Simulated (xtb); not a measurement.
# C3H5N (propanenitrile): a first try and a second

Aim: energy and forces of C3H5N (propanenitrile) at GFN-FF (ALPB cs2, reference state bar1M).

The results are computed with xtb 6.7.1.

4 further runs of the same task are left out: 1 that didn't finish, 3 set aside as unsound or not needed.

**1. The system as given**

C3H5N has 9 atoms, charge 0, and is taken as a singlet. SMILES: `CCC#N`. Geometry: optimised at GFN2-xTB.

Bond lengths: C1–C2 1.531 Å, C2–C3 1.441 Å, C3–N4 1.143 Å, C1–H5 1.088 Å, C1–H6 1.087 Å, C1–H7 1.088 Å, C2–H8 1.094 Å, C2–H9 1.094 Å. Some angles: C1–C2–C3 110.9°, C2–C3–N4 179.2°, C1–C2–H8 110.4°, C1–C2–H9 110.4°, C3–C2–H8 108.3°, C3–C2–H9 108.3°, C2–C1–H5 110.5°, C2–C1–H6 109.9°, C2–C1–H7 110.5°, H8–C2–H9 108.4°.

**2. Try one**

File input.xyz:

```xyz
9

C     -0.39197     0.81663    -0.43901
C     -0.11241    -0.32894     0.53670
C      0.97821    -1.14697     0.06933
N      1.84496    -1.78617    -0.31363
H     -0.65796     0.42606    -1.41874
H     -1.21485     1.42441    -0.07027
H      0.48723     1.44779    -0.54744
Xx    -0.99666    -0.96384     0.64354
H      0.15175     0.06473     1.52253
```

Started as:

```console
$ xtb input.xyz --gfnff --json --alpb cs2 bar1M --grad > input.out 2> xtb.err
```

The program printed:

```text
* xtb version 6.7.1
########################################################################
[ERROR] Program stopped due to fatal error
-2- reading geometry input 'input.xyz' failed
-1- Error: Cannot map symbol to atomic number
  --> input.xyz:10:1-2
   |
10 | Xx    -0.99666    -0.96384     0.64354
   | ^^ unknown element
   |
########################################################################
```

Standard error:

```text
ERROR STOP
Error termination. Backtrace:
abnormal termination of xtb
```

It took 0.064 s on 1 thread of Intel Xeon Platinum 8259CL at 2.50GHz (Skylake/Cascade Lake), shared host.

**3. What went wrong**

The input was rejected.

The telling line is `| ^^ unknown element`. Cause: the input names an element that the program doesn't know.

**4. Try two**

File mol.json:

```json
{"schema_name": "qcschema_molecule", "schema_version": 2, "symbols": ["C", "C", "C", "N", "H", "H", "H", "H", "H"], "geometry": [-0.74072351, 1.54320516, -0.82960489, -0.21242411, -0.6216084, 1.01421412, 1.84854143, -2.16745539, 0.13102227, 3.48647289, -3.37536644, -0.59267291, -1.24336042, 0.80512915, -2.6810376, -2.29573756, 2.69174668, -0.13279483, 0.92073315, 2.73592092, -1.03452112, -1.88341066, -1.82138607, 1.21610679, 0.2867735, 0.12232197, 2.87716472], "molecular_charge": 0, "molecular_multiplicity": 1}
```

Started as:

```console
$ xtb mol.json --gfnff --json --alpb cs2 bar1M --grad > out.txt
```

The program printed:

```text
* xtb version 6.7.1
[...]
      * Solvation model:               ALPB
        Solvent                        cs2
[...]
        Solvent mass                       7.6140E+01 g/mol
[...]
         ::                     SUMMARY                     ::
         :::::::::::::::::::::::::::::::::::::::::::::::::::::
         :: total energy              -1.603014062179 Eh    ::
         :: total w/o Gsolv           -1.596889119052 Eh    ::
         :: total w/o Gsasa/hb        -1.601204921189 Eh    ::
         :: gradient norm              0.063587484709 Eh/a0 ::
         ::.................................................::
         :: bond energy               -1.657507307085 Eh    ::
         :: angle energy               0.000137815971 Eh    ::
         :: torsion energy             0.000000061080 Eh    ::
         :: repulsion energy           0.093807882842 Eh    ::
         :: electrostat energy        -0.030628996910 Eh    ::
         :: dispersion energy         -0.003178326288 Eh    ::
         :: HB energy                  0.000000000000 Eh    ::
         :: XB energy                  0.000000000000 Eh    ::
         :: bonded atm energy          0.000479751338 Eh    ::
         :: external energy            0.000000000000 Eh    ::
[...]
molecular dipole:
                 x           y           z       tot (Debye)
 q only:       -1.354       1.271       0.281       4.774
           -------------------------------------------------
          | TOTAL ENERGY               -1.603014062179 Eh   |
          | GRADIENT NORM               0.063587484709 Eh/α |
           -------------------------------------------------
########################################################################
[WARNING] Runtime exception occurred
-1- gfnff_setup: Could not read topology file.
########################################################################
[...]
```

Standard error:

```text
normal termination of xtb
```

It took 0.031 s on 1 thread of Intel Xeon Platinum 8259CL at 2.50GHz (Skylake/Cascade Lake), shared host.

**5. Results**

Level: GFN-FF (ALPB cs2, reference state bar1M).

| quantity | value |
| --- | --- |
| steric energy (arbitrary zero) | -1.60301 Eh |
| dipole moment (from atomic charges) | 4.77 D |
| dispersion energy | -8.34 kJ/mol |
| solvent term in the energy | -16.1 kJ/mol |
| largest force on an atom | 2.413 eV/Å |

**Reading.** The largest force is 2.41 eV/Å: the shape isn't a stationary point for this species at this level.
